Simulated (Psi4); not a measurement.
# C2H3F (SMILES C=CF) at B2PLYP/def2-TZVP (density fitting for correlation)

Aim: the vertical singlet–triplet gap of C2H3F at B2PLYP/def2-TZVP (density fitting for correlation), from 2 runs. 

The calculation is run with Psi4 1.11.

1 further run of the same task is left out (set aside as unsound or not needed).

### 1 The system as given

C2H3F: 6 atoms, total charge 0, spin state singlet. SMILES: `C=CF`. The shape is that of a PBE0-D4/def2-TZVP optimisation.

Bond lengths: C1–C2 1.316 Å, C2–F3 1.336 Å, C1–H4 1.082 Å, C1–H5 1.081 Å, C2–H6 1.084 Å. Angles: C1–C2–F3 122.3°, C1–C2–H6 125.7°, F3–C2–H6 112.0°, C2–C1–H4 121.6°, C2–C1–H5 119.2°, H4–C1–H5 119.2°.

### 2 The energy at B2PLYP/def2-TZVP (density fitting for correlation)

Contents of c2h3f.in:

```
memory 1.6 GB

molecule {
  C     -0.536200     0.076400    -0.442800
  C      0.490000    -0.016300     0.376600
  F      0.966200    -1.192400     0.795500
  H     -1.043900    -0.803300    -0.816600
  H     -0.880200     1.054100    -0.749700
  H      1.046100     0.817400     0.790700
  symmetry c1
  no_reorient
  no_com
}

set puream true
set e_convergence 1e-09
set d_convergence 1e-08
set scf_type pk
set dft_radial_points 99
set dft_spherical_points 590
set num_frozen_docc 3

e_tot = energy('b2plyp/def2-TZVP')
print_variables()
```

Launch:

```sh
$ psi4 -i c2h3f.in -o c2h3f.out -n 1
```

c2h3f.out:

```text
[...]
  Running in c1 symmetry.
[...]
  Nuclear repulsion =   67.793297819280994
[...]
  Multiplicity = 1
[...]
  Nalpha       = 12
  Nbeta        = 12
[...]
    Number of basis functions: 111
[...]
   @RKS iter   1:  -177.45757509301811   -4.78264e-01   4.72092e-03 DIIS/ADIIS
[...]
   @RKS iter  11:  -177.58844252411316   -2.41585e-12   2.26297e-09 DIIS
[...]
    Orbital Energies [Eh]
    ---------------------
    Doubly Occupied:
       1A    -25.369130     2A    -10.706263     3A    -10.618271
       4A     -1.396201     5A     -0.893044     6A     -0.708355
       7A     -0.620879     8A     -0.572513     9A     -0.561571
      10A     -0.486804    11A     -0.458336    12A     -0.322591
[...]
  @RKS Final Energy:  -177.58844252411316
   => Energetics <=
    Nuclear Repulsion Energy =             67.7932978192809941
    One-Electron Energy =                -377.6181395550539719
    Two-Electron Energy =                 142.9666626273816519
    DFT Exchange-Correlation Energy =     -10.7302634157218613
    Empirical Dispersion Energy =           0.0000000000000000
    VV10 Nonlocal Energy =                  0.0000000000000000
    Total Energy =                       -177.5884425241131623
[...]
 Multipole Moments:
 ------------------------------------------------------------------------------------
     Multipole            Electronic (a.u.)      Nuclear  (a.u.)        Total (a.u.)
 ------------------------------------------------------------------------------------
 L = 1.  Multiply by 2.5417464519 to convert [e a0] to [Debye]
 Dipole X            :        -14.4258322           14.2496688           -0.1761634
 Dipole Y            :         18.1071170          -17.5797442            0.5273728
 Dipole Z            :        -11.4712370           11.3132234           -0.1580136
 Magnitude           :                                                    0.5780345
[...]
```

Wall time 12 s (1 thread of Intel Xeon 6975P-C (Granite Rapids), shared host); peak memory 0.62 GiB.

### 3 The triplet, same level

Contents of input.dat:

```
memory 1600 mb

molecule mol {
  0 3
  C     -0.536200     0.076400    -0.442800
  C      0.490000    -0.016300     0.376600
  F      0.966200    -1.192400     0.795500
  H     -1.043900    -0.803300    -0.816600
  H     -0.880200     1.054100    -0.749700
  H      1.046100     0.817400     0.790700
  symmetry c1
  no_reorient
  no_com
}

set basis def2-TZVP
set reference uks
set puream true
set e_convergence 1e-09
set d_convergence 1e-08
set scf_type pk
set dft_radial_points 99
set dft_spherical_points 590
set num_frozen_docc 3
set maxiter 200

e_tot = energy("b2plyp")
```

Launch:

```sh
$ psi4 input.dat output.dat -n 1
```

output.dat:

```text
[...]
  Running in c1 symmetry.
[...]
  Nuclear repulsion =   67.793297819280994
[...]
  Multiplicity = 3
[...]
  Nalpha       = 13
  Nbeta        = 11
[...]
    Number of basis functions: 111
[...]
   @UKS iter   1:  -177.31020625437273   -3.30895e-01   4.31232e-03 ADIIS/DIIS
[...]
   @UKS iter  13:  -177.43243952815686   -2.18847e-12   3.59538e-09 DIIS
[...]
   @S^2 Observed:                2.011342576E+00
[...]
    Orbital Energies [Eh]
    ---------------------
    Alpha Occupied:
       1A    -25.374818     2A    -10.683299     3A    -10.630886
       4A     -1.401337     5A     -0.935315     6A     -0.722295
       7A     -0.624147     8A     -0.591709     9A     -0.584831
      10A     -0.497575    11A     -0.460660    12A     -0.416266
      13A     -0.165239
    Alpha Virtual:
      14A      0.106445    15A      0.119894    16A      0.143776
      17A      0.160018    18A      0.224999    19A      0.235294
      20A      0.241207    21A      0.312892    22A      0.333776
      23A      0.341180    24A      0.394838    25A      0.444075
[...]
  @UKS Final Energy:  -177.43243952815686
   => Energetics <=
    Nuclear Repulsion Energy =             67.7932978192809941
    One-Electron Energy =                -377.3925204671320444
    Two-Electron Energy =                 142.9224493361813870
    DFT Exchange-Correlation Energy =     -10.7556662164872048
    Empirical Dispersion Energy =           0.0000000000000000
    VV10 Nonlocal Energy =                  0.0000000000000000
    Total Energy =                       -177.4324395281568627
[...]
 Multipole Moments:
 ------------------------------------------------------------------------------------
     Multipole            Electronic (a.u.)      Nuclear  (a.u.)        Total (a.u.)
 ------------------------------------------------------------------------------------
 L = 1.  Multiply by 2.5417464519 to convert [e a0] to [Debye]
 Dipole X            :        -14.4914423           14.2496688           -0.2417735
 Dipole Y            :         18.0728568          -17.5797442            0.4931126
 Dipole Z            :        -11.5222454           11.3132234           -0.2090220
 Magnitude           :                                                    0.5876263
[...]
```

Wall time 23 s (1 thread of Intel Xeon 6975P-C (Granite Rapids), shared host); peak memory 0.62 GiB.

### 4 Results

Level: B2PLYP/def2-TZVP (density fitting for correlation), 3 core orbitals frozen.

| quantity | value |
| --- | --- |
| singlet: total energy | -177.77182 Eh |
| singlet: HOMO energy (SCF part's orbitals) | -8.78 eV |
| singlet: LUMO energy (SCF part's orbitals) | 1.70 eV |
| singlet: HOMO–LUMO gap (SCF part's orbitals) | 10.48 eV |
| triplet: total energy | -177.60068 Eh |
| triplet: HOMO energy (SCF part's orbitals) (highest over α and β) | -4.50 eV |
| triplet: LUMO energy (SCF part's orbitals) (lowest over α and β) | -2.40 eV |
| triplet: ⟨S²⟩ | 2.011 |
| vertical energy of the triplet above the singlet | 4.657 eV |

In words: At this shape the triplet lies 4.66 eV (107 kcal/mol) above the singlet.
